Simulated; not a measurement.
Born–Oppenheimer molecular dynamics of CH6OSi (9 atoms, charge 0, multiplicity 1). It starts at the highest image of a converged band. Of that band: The profile has 2 maxima (images 1, 3) with wells between them (image 2): this band takes more than one step, which may be the mechanism or a detour left from its start path. Neighbouring images differ by up to 2.9 eV, so the band resolves the path poorly. A vibrational analysis at the climbing image gives one clearly imaginary mode, 1118i cm⁻¹: a first-order saddle point.

All numbers below come from RKS PBE-D4/def2-SVP.

```yaml
ensemble: NVE (velocity Verlet)
time_step: 0.5 fs
steps_asked: 200
starting_velocities_drawn_for: 100 K
seed: 6377
```

First frame:

```xyz
9
Properties=species:S:1:pos:R:3
Si 0.192 -0.193 -0.532
C 0.882 -0.083 1.650
H 0.709 -1.059 2.139
H 1.889 0.310 1.891
H 0.124 0.667 1.954
H 1.520 -0.356 0.194
O -0.324 1.400 -0.753
H -1.032 1.699 -0.153
H -0.909 -1.066 0.017
```

Question: How far do the bonds stretch over the last three quarters of this one trajectory? (Pairs bonded in most of those frames.)

Answer: 
```csv
bond,mean (Å),spread (Å),shortest,longest
Si1–O7,1.700,0.017,1.67,1.73
Si1–H9,1.580,0.038,1.51,1.64
C2–H3,1.109,0.019,1.07,1.16
C2–H4,1.110,0.027,1.05,1.17
C2–H5,1.109,0.016,1.08,1.15
C2–H6,1.139,0.095,0.99,1.30
O7–H8,0.979,0.010,0.96,1.00
```

Mean temperature of the second half: 1099 K. The conserved energy stayed within 0.48 meV per atom of its start (net change 0.056 meV per atom), so the integration is sound. The kinetic energy rose, since the run started high on the potential surface and went downhill. It ends in pieces (CH4 + H2OSi), so much of that is their flight and rotation, not heat. A run of 0.1 ps of so small a system gives no equilibrium averages. The orbitals stay closed-shell, which can raise the energy where a bond breaks towards radicals; this wasn't checked here.

The run took 5.7 min on 1 thread of Arm Neoverse V1 (shared host), peak memory 0.14 GiB.
